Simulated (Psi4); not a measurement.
# C2H2O (ethenone) at MP2/def2-SVPD (density fitting, density fitting for correlation, sweep point 2), part 2 of 2

Psi4 1.11.

## (3) The triplet at the same level

Contents of c2h2o.in:

```
memory 1600 mb

molecule mol {
  0 3
  C     -0.361800     0.279000    -0.270700
  C      0.535300    -0.429800     0.362500
  O      1.329000    -1.057000     0.922700
  H     -1.204100    -0.217300    -0.729100
  H     -0.248500     1.351400    -0.326800
  symmetry c1
}

set globals {
  basis def2-SVPD
  reference uhf
  puream true
  scf_type df
  num_frozen_docc 3
  maxiter 150
}

result, w = energy('mp2', return_wfn=True)
print_variables()
```

On the command line:

```bash
$ psi4 c2h2o.in c2h2o.out -n 1
```

c2h2o.out:

```text
Psi4 1.11 release

   => Loading Basis Set <=

    Name: DEF2-SVPD
    Role: ORBITAL
    Keyword: BASIS

         ---------------------------------------------------------
                                   SCF
                              UHF Reference
                        1 Threads,   1525 MiB Core
         ---------------------------------------------------------

  ==> Geometry <==

    Molecular point group: c1
    Full point group: C1

    Geometry (in Angstrom), charge = 0, multiplicity = 3:

       Center              X                  Y                   Z               Mass
    ------------   -----------------  -----------------  -----------------  -----------------
         C           -0.882508899110     0.697305502818    -0.622895819771    12.000000000000
         C            0.014591100890    -0.011494497182     0.010304180229    12.000000000000
         O            0.808291100890    -0.638694497182     0.570504180229    15.994914619570
         H           -1.724808899110     0.201005502818    -1.081295819771     1.007825032230
         H           -0.769208899110     1.769705502818    -0.678995819771     1.007825032230

  Running in c1 symmetry.

  Rotational constants: A =      9.46126  B =      0.34632  C =      0.33410 [cm^-1]
  Rotational constants: A = 283641.57889  B =  10382.56017  C =  10015.93192 [MHz]
  Nuclear repulsion =   58.789494011643441

  Charge       = 0
  Multiplicity = 3
  Electrons    = 22
  Nalpha       = 12
  Nbeta        = 10

  ==> Algorithm <==

  SCF Algorithm Type is DF.
  DIIS enabled.
  MOM disabled.
  Fractional occupation disabled.
  Guess Type is SAD.
  Energy threshold   = 1.00e-08
  Density threshold  = 1.00e-08
  Integral threshold = 1.00e-12

  ==> Primary Basis <==

  Basis Set: DEF2-SVPD
    Blend: DEF2-SVPD
    Number of shells: 33
    Number of basis functions: 79
    Number of Cartesian functions: 85
    Spherical Harmonics?: true
    Max angular momentum: 2

   => Loading Basis Set <=

    Name: (DEF2-SVPD AUX)
    Role: JKFIT
    Keyword: DF_BASIS_SCF

  ==> Integral Setup <==

  DFHelper Memory: AOs need 0.014 GiB; user supplied 1.118 GiB.
  SCF_SUBTYPE=INCORE selected. In-core MEM_DF algorithm will be used.
  Using in-core AOs.

  ==> MemDFJK: Density-Fitted J/K Matrices <==

    J tasked:                   Yes
    K tasked:                   Yes
    wK tasked:                   No
    Memory [MiB]:              1144
    Algorithm:                 Core
    Schwarz Cutoff:           1E-12
    Mask sparsity (%):       0.0320
    Fitting Condition:        1E-10

   => Auxiliary Basis Set <=

  Basis Set: (DEF2-SVPD AUX)
    Blend: DEF2-UNIVERSAL-JKFIT
    Number of shells: 87
    Number of basis functions: 263
    Number of Cartesian functions: 311
    Spherical Harmonics?: true
    Max angular momentum: 4

  Minimum eigenvalue in the overlap matrix is 1.2554715044E-04.
  Reciprocal condition number of the overlap matrix is 1.6734285481E-05.
    Using symmetric orthogonalization.

  ==> Pre-Iterations <==

  SCF Guess: Superposition of Atomic Densities via on-the-fly atomic UHF (no occupation information).

   -------------------------
    Irrep   Nso     Nmo
   -------------------------
     A         79      79
   -------------------------
    Total      79      79
   -------------------------

  ==> Iterations <==

                           Total Energy        Delta E     RMS |[F,P]|

   @DF-UHF iter SAD:  -150.85374025541020   -1.50854e+02   0.00000e+00
   @DF-UHF iter   1:  -151.43962314972930   -5.85883e-01   4.31459e-03 DIIS/ADIIS
   @DF-UHF iter   2:  -151.48345914871567   -4.38360e-02   2.99014e-03 DIIS/ADIIS
   @DF-UHF iter   3:  -151.50511862748698   -2.16595e-02   6.88876e-04 DIIS/ADIIS
   @DF-UHF iter   4:  -151.50796537560134   -2.84675e-03   2.30490e-04 DIIS/ADIIS
   @DF-UHF iter   5:  -151.50846664516521   -5.01270e-04   1.12177e-04 DIIS/ADIIS
   @DF-UHF iter   6:  -151.50864568588179   -1.79041e-04   6.35834e-05 DIIS
   @DF-UHF iter   7:  -151.50871508428398   -6.93984e-05   3.74630e-05 DIIS
   @DF-UHF iter   8:  -151.50875222075263   -3.71365e-05   2.24212e-05 DIIS
   @DF-UHF iter   9:  -151.50876792242113   -1.57017e-05   1.28083e-05 DIIS
   @DF-UHF iter  10:  -151.50877349144599   -5.56902e-06   5.58730e-06 DIIS
   @DF-UHF iter  11:  -151.50877443481426   -9.43368e-07   1.72092e-06 DIIS
   @DF-UHF iter  12:  -151.50877450479257   -6.99783e-08   7.06928e-07 DIIS
   @DF-UHF iter  13:  -151.50877451530670   -1.05141e-08   2.67651e-07 DIIS
   @DF-UHF iter  14:  -151.50877451640767   -1.10097e-09   1.34406e-07 DIIS
   @DF-UHF iter  15:  -151.50877451669970   -2.92033e-10   4.91169e-08 DIIS
   @DF-UHF iter  16:  -151.50877451672289   -2.31921e-11   1.25463e-08 DIIS
   @DF-UHF iter  17:  -151.50877451672500   -2.10321e-12   4.16263e-09 DIIS
  Energy and wave function converged.

  ==> Post-Iterations <==

   @Spin Contamination Metric:   5.007515549E-02
   @S^2 Expected:                2.000000000E+00
   @S^2 Observed:                2.050075155E+00
   @S   Expected:                1.000000000E+00
   @S   Observed:                1.000000000E+00

    Orbital Energies [Eh]
    ---------------------

    Alpha Occupied:

       1A    -20.611347     2A    -11.315189     3A    -11.296654
       4A     -1.452311     5A     -1.099318     6A     -0.774663
       7A     -0.721933     8A     -0.699404     9A     -0.645192
      10A     -0.626346    11A     -0.457876    12A     -0.259541

    Alpha Virtual:

      13A      0.086720    14A      0.121407    15A      0.161476
      16A      0.169477    17A      0.185542    18A      0.195414
      19A      0.218313    20A      0.221143    21A      0.264323
      22A      0.283376    23A      0.298434    24A      0.357876
      25A      0.363086    26A      0.391534    27A      0.413486
      28A      0.418333    29A      0.443813    30A      0.464026
      31A      0.482955    32A      0.505209    33A      0.537133
      34A      0.545269    35A      0.570389    36A      0.580881
      37A      0.583542    38A      0.626137    39A      0.721492
      40A      0.729101    41A      0.762974    42A      0.791879
      43A      0.793614    44A      0.855834    45A      0.946022
      46A      1.072584    47A      1.082593    48A      1.093001
      49A      1.136419    50A      1.199142    51A      1.232949
      52A      1.275600    53A      1.356916    54A      1.394406
      55A      1.678404    56A      1.716188    57A      1.739642
      58A      1.789881    59A      1.810760    60A      1.966904
      61A      1.969595    62A      2.009749    63A      2.032633
      64A      2.126015    65A      2.148521    66A      2.201527
      67A      2.460739    68A      2.576979    69A      2.609176
      70A      2.619433    71A      2.800193    72A      3.184354
      73A      3.188627    74A      3.261966    75A      3.343324
      76A      3.628388    77A      3.749558    78A      3.880669
      79A      4.368613

    Beta Occupied:

       1A    -20.581478     2A    -11.299711     3A    -11.281798
       4A     -1.387835     5A     -0.998980     6A     -0.714973
       7A     -0.663488     8A     -0.643466     9A     -0.526687
      10A     -0.516265

    Beta Virtual:

      11A      0.014266    12A      0.092484    13A      0.123219
      14A      0.162929    15A      0.173044    16A      0.180555
      17A      0.187283    18A      0.230829    19A      0.245750
      20A      0.250039    21A      0.276385    22A      0.295690
      23A      0.365937    24A      0.372987    25A      0.382772
      26A      0.398675    27A      0.419936    28A      0.434053
      29A      0.454861    30A      0.476025    31A      0.500775
      32A      0.517263    33A      0.551276    34A      0.562505
      35A      0.585862    36A      0.600704    37A      0.625171
      38A      0.667920    39A      0.728283    40A      0.743306
      41A      0.776807    42A      0.799861    43A      0.801293
      44A      0.895081    45A      0.962014    46A      1.089248
      47A      1.093872    48A      1.137760    49A      1.156751
      50A      1.217232    51A      1.290806    52A      1.302364
      53A      1.376406    54A      1.419358    55A      1.713704
      56A      1.752965    57A      1.773272    58A      1.848396
      59A      1.849006    60A      1.979275    61A      2.020200
      62A      2.060901    63A      2.067687    64A      2.147722
      65A      2.177664    66A      2.218953    67A      2.498139
      68A      2.620057    69A      2.645227    70A      2.647650
      71A      2.818124    72A      3.251648    73A      3.258324
      74A      3.284153    75A      3.360135    76A      3.650892
      77A      3.782356    78A      3.918223    79A      4.389403

    Final Occupation by Irrep:
              A
    DOCC [    10 ]
    SOCC [     2 ]
    NA   [    12 ]
    NB   [    10 ]

  @DF-UHF Final Energy:  -151.50877451672500

   => Energetics <=

    Nuclear Repulsion Energy =             58.7894940116434412
    One-Electron Energy =                -322.0220848515093621
    Two-Electron Energy =                 111.7238163231409089
    Total Energy =                       -151.5087745167249977

  UHF NO Occupations:
  HONO-2 :   10  A 1.9815826
  HONO-1 :   11  A 1.0000000
  HONO-0 :   12  A 1.0000000
  LUNO+0 :   13  A 0.0184174
  LUNO+1 :   14  A 0.0033534
  LUNO+2 :   15  A 0.0013697
  LUNO+3 :   16  A 0.0011814

Computation Completed

Properties will be evaluated at   0.000000,   0.000000,   0.000000 [a0]

Properties computed using the SCF density matrix

 Multipole Moments:

 ------------------------------------------------------------------------------------
     Multipole            Electronic (a.u.)      Nuclear  (a.u.)        Total (a.u.)
 ------------------------------------------------------------------------------------

 L = 1.  Multiply by 2.5417464519 to convert [e a0] to [Debye]
 Dipole X            :          1.5138193           -2.3341817           -0.8203624
 Dipole Y            :         -1.1962517            1.8444125            0.6481608
 Dipole Z            :          1.0684749           -1.6474784           -0.5790036
 Magnitude           :                                                    1.1951368

 ------------------------------------------------------------------------------------

	total time  =          1 seconds =       0.02 minutes

  //>>>>>>>>>>>>>>>>>>>>>>>>>>>>>>>>>>>//
  //               DFMP2               //
  //<<<<<<<<<<<<<<<<<<<<<<<<<<<<<<<<<<<//

   => Loading Basis Set <=

    Name: (DEF2-SVPD AUX)
    Role: RIFIT
    Keyword: DF_BASIS_MP2

	 --------------------------------------------------------
	                          DF-MP2
	      2nd-Order Density-Fitted Moller-Plesset Theory
	              UMP2 Wavefunction,   1 Threads

	 --------------------------------------------------------

	 --------------------------------------------------------
	                 NBF =    79, NAUX =   238
	 --------------------------------------------------------
	   CLASS    FOCC     OCC    AOCC    AVIR     VIR    FVIR
	   ALPHA       3      12       9      67      67       0
	    BETA       3      10       7      69      69       0
	 --------------------------------------------------------

	-----------------------------------------------------------
	 ==================> DF-MP2 Energies <====================
	-----------------------------------------------------------
	 Reference Energy          =    -151.5087745167249977 [Eh]
	 Singles Energy            =      -0.0000000000000000 [Eh]
	 Same-Spin Energy          =      -0.1100461854375977 [Eh]
	 Opposite-Spin Energy      =      -0.3025194459665303 [Eh]
	 Correlation Energy        =      -0.4125656314041280 [Eh]
	 Total Energy              =    -151.9213401481291328 [Eh]
	-----------------------------------------------------------
	 ================> DF-SCS-MP2 Energies <==================
	-----------------------------------------------------------
	 SCS Same-Spin Scale       =       0.3333333333333333 [-]
	 SCS Opposite-Spin Scale   =       1.2000000000000000 [-]
	 SCS Same-Spin Energy      =      -0.0366820618125326 [Eh]
	 SCS Opposite-Spin Energy  =      -0.3630233351598364 [Eh]
	 SCS Correlation Energy    =      -0.3997053969723690 [Eh]
	 SCS Total Energy          =    -151.9084799136973629 [Eh]
	-----------------------------------------------------------

	total time  =          0 seconds =       0.00 minutes

  Variable Map:
  ----------------------------------------------------------------------------
  "CURRENT CORRELATION ENERGY"           =>      -0.412565631404
  "CURRENT ENERGY"                       =>    -151.921340148129
  "CURRENT REFERENCE ENERGY"             =>    -151.508774516725
  "CUSTOM SCS-MP2 CORRELATION ENERGY"    =>      -0.399705396972
  "CUSTOM SCS-MP2 TOTAL ENERGY"          =>    -151.908479913697
  "DD SOLVATION ENERGY"                  =>       0.000000000000
  "HF KINETIC ENERGY"                    =>     151.318008314518
  "HF POTENTIAL ENERGY"                  =>    -302.826782831243
  "HF TOTAL ENERGY"                      =>    -151.508774516725
  "HF VIRIAL RATIO"                      =>       2.001260697285
  "MP2 CORRELATION ENERGY"               =>      -0.412565631404
  "MP2 DOUBLES ENERGY"                   =>      -0.412565631404
  "MP2 OPPOSITE-SPIN CORRELATION ENERGY" =>      -0.302519445967
  "MP2 SAME-SPIN CORRELATION ENERGY"     =>      -0.110046185438
  "MP2 SINGLES ENERGY"                   =>      -0.000000000000
  "MP2 TOTAL ENERGY"                     =>    -151.921340148129
  "NUCLEAR REPULSION ENERGY"             =>      58.789494011643
  "ONE-ELECTRON ENERGY"                  =>    -322.022084851509
  "PCM POLARIZATION ENERGY"              =>       0.000000000000
  "PE ENERGY"                            =>       0.000000000000
  "SCF ITERATION ENERGY"                 =>    -151.508774516725
  "SCF ITERATIONS"                       =>      17.000000000000
  "SCF TOTAL ENERGY"                     =>    -151.508774516725
  "SCS-MP2 CORRELATION ENERGY"           =>      -0.399705396972
  "SCS-MP2 TOTAL ENERGY"                 =>    -151.908479913697
  "TWO-ELECTRON ENERGY"                  =>     111.723816323141

  Array Variable Map:
  ----------------------------------------------------------------------------
  "CURRENT DIPOLE"                       =>      -0.820362428103 ... -0.579003568305 1 by 3
  "SCF DIPOLE"                           =>      -0.820362428103 ... -0.579003568305 1 by 3
  "SCF TOTAL ENERGIES"                   =>    -150.853740255410 ... -151.508774516725 1 by 18

    Psi4 run time: 0:00:01.15
```

Run time: 2.2 s. Hardware: 1 thread of Intel Xeon Platinum 8488C (Sapphire Rapids), shared host; peak memory 0.2 GiB.

## (4) What came out

This closing draws on all 2 parts.

At MP2/def2-SVPD (density fitting, density fitting for correlation, sweep point 2), 3 core orbitals frozen:

```
                                                           quantity          value
                                              singlet: total energy  -152.06959 Eh
                       singlet: HOMO energy (Hartree–Fock orbitals)      -10.06 eV
                       singlet: LUMO energy (Hartree–Fock orbitals)        2.53 eV
                     singlet: HOMO–LUMO gap (Hartree–Fock orbitals)       12.59 eV
               singlet: correlation energy (3 core orbitals frozen)     -453.1 mEh
                                              triplet: total energy  -151.92134 Eh
triplet: HOMO energy (Hartree–Fock orbitals) (highest over α and β)       -7.06 eV
 triplet: LUMO energy (Hartree–Fock orbitals) (lowest over α and β)        0.39 eV
               triplet: correlation energy (3 core orbitals frozen)     -412.6 mEh
                         triplet: ⟨S²⟩ of the reference determinant          2.050
                   vertical energy of the triplet above the singlet       4.034 eV
```

In words: At this shape the triplet lies 4.03 eV (389 kJ/mol) above the singlet.
